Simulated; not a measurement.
Input file:

```yaml
crystal:
  periodic: [false, false, false]
  atoms:
    - {symbol: Ge, position_ang: [0.000000, 0.000000, 0.000000]}
    - {symbol: N, position_ang: [0.000000, 0.000000, 2.003100]}
basis:
  gaussian: {orbitals: cc-pVTZ}
magnetization: {spin_polarized: false, initial_magnetization: 1}
correlation: {method: fic_mrcisd_q, electrons: outside_noble_gas, active_space: {window: {electrons: 9, orbitals: 8}, shells: [{species: Ge, l: s, shell: 4}, {species: Ge, l: p, shell: 4}, {species: "N", l: s, shell: 2}, {species: "N", l: p, shell: 2}]}}
```

```sh
$ dft run in.yaml --threads 1 --pin off --events-out ev --progress --plain --max-ram 2393MiB
```

Output:

```
815 factors; integrals over basis functions are off by at most 1.5e-7 eV
mean field evaluation 1: about -57944.3022 eV, gradient 4.3e1 eV
mean field evaluation 2: about -57944.3488 eV, gradient 4.3e1 eV
mean field evaluation 4: about -57951.2582 eV, gradient 3.8e0 eV
mean field evaluation 8: about -57951.5261 eV, gradient 1.1e0 eV
mean field evaluation 16: about -57951.5503 eV, gradient 3.0e-5 eV
mean field evaluation 32: about -57951.5503 eV, gradient 5.4e-5 eV
mean field evaluation 64: about -57951.5503 eV, gradient 5.9e-6 eV
mean field evaluation 96: about -57946.6453 eV, gradient 8.5e-2 eV
mean field evaluation 128: about -57952.7790 eV, gradient 5.6e-2 eV
mean field evaluation 160: about -57950.7228 eV, gradient 1.0e-6 eV
mean field evaluation 192: about -57947.2083 eV, gradient 4.0e0 eV
mean field evaluation 224: about -57952.7626 eV, gradient 8.6e-1 eV
mean field evaluation 256: about -57950.7176 eV, gradient 4.8e-1 eV
mean field evaluation 288: about -57952.7664 eV, gradient 9.8e-1 eV
mean field evaluation 320: about -57951.5503 eV, gradient 2.8e-2 eV
mean field -57952.77918883 eV, -2129.7253533849 hartree, gradient 8.8e-7 eV, S^2 0.750000; 16 other end points of the search recorded, 0 dependent functions left out
reference -57952.77918883 eV, -2129.7253533849 hartree; 20, 19 occupied and 53, 54 virtual orbitals, 815 factors
state -57956.23803086 eV, -2129.8524634850 hartree
contracted CI cycle   1: correlation 0.00000000 eV, 0.0000000000 hartree, residual 2.23e1 eV
contracted CI cycle   2: correlation -4.66689013 eV, -0.1715050488 hartree, residual 3.92e0 eV
contracted CI cycle   3: correlation -4.83243557 eV, -0.1775887318 hartree, residual 9.57e-1 eV
contracted CI cycle   4: correlation -4.84206282 eV, -0.1779425267 hartree, residual 2.64e-1 eV
contracted CI cycle   5: correlation -4.84279936 eV, -0.1779695938 hartree, residual 7.39e-2 eV
contracted CI cycle   6: correlation -4.84285105 eV, -0.1779714935 hartree, residual 2.30e-2 eV
contracted CI cycle   7: correlation -4.84285606 eV, -0.1779716777 hartree, residual 6.34e-3 eV
contracted CI cycle   8: correlation -4.84285649 eV, -0.1779716934 hartree, residual 1.73e-3 eV
contracted CI cycle   9: correlation -4.84285652 eV, -0.1779716946 hartree, residual 5.00e-4 eV
state -57956.23803086 eV, -2129.8524634850 hartree; corrected -57961.43012230 eV, -2130.0432693260 hartree
Total energy: -57961.43012230 eV, -2130.0432693260 hartree
Checks for a lower state left out: starts, orbital_swaps
```

Natural occupations: 1.9907 1.9783 1.9352 1.8285 0.9732 0.1764 0.0673 0.0504.

Ran on 1 thread of AMD EPYC 7R43, shared host: 14 s wall, 0.29 GiB peak host memory.
